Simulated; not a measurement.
A calculation on Ge (P6₃/mmc, No. 194, 8 atoms in the cell; start mp-1091415; another form than the element's usual one) returned lattice constant a 4.018 Å, lattice parameter c 13.195 Å.

Question: Which level of theory produced these numbers?
A) LDA
B) r²SCAN+rVV10
C) PBE
D) PBE-D4

Answer: D, PBE-D4

The others give: LDA 3.966 Å, 13.023 Å; PBE 4.065 Å, 13.339 Å; r²SCAN+rVV10 3.989 Å, 13.109 Å.

Unless a cell is named, each level is at its own relaxed cell (LDA 22.17, PBE 23.86, PBE-D4 23.06, r²SCAN+rVV10 22.58 Å³/atom).

Caveats: the relaxation could not lower the start's symmetry, so the cell can be a saddle point above a distorted one (LDA, PBE, PBE-D4). The program's density-functional and Hartree–Fock values are scalar-relativistic unless marked +SOC, with PAW data made under PBE.

A start named mp-… is a Materials Project structure, which need not be a measured phase.
